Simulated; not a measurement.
# CsCl-type TlCl

Method: r²SCAN+rVV10 (plane waves, PAW).

Settings: plane-wave cutoff 560 eV, 10×10×10 k mesh, Fermi–Dirac smearing 0.01 eV, scalar-relativistic PAW data made under PBE.

Cell (relaxed at this level):

```
CELL_PARAMETERS angstrom
      3.79351     0.00000     0.00000
      0.00000     3.79351     0.00000
      0.00000     0.00000     3.79351
ATOMIC_POSITIONS crystal
  Tl 0.00000 0.00000 0.00000
  Cl 0.50000 0.50000 0.50000
```

For CsCl-type TlCl, the bulk modulus comes out as 31.9 GPa, the band gap is 2.36 eV and the Γ–Γ gap comes out as 9.94 eV. The pressure derivative B′ of the bulk modulus is 5.0.

Spin–orbit coupling is not included; with these elements it can move the gap by several tenths of an eV or more.

Computed values are for the static lattice.

The result took roughly 60 core-seconds.
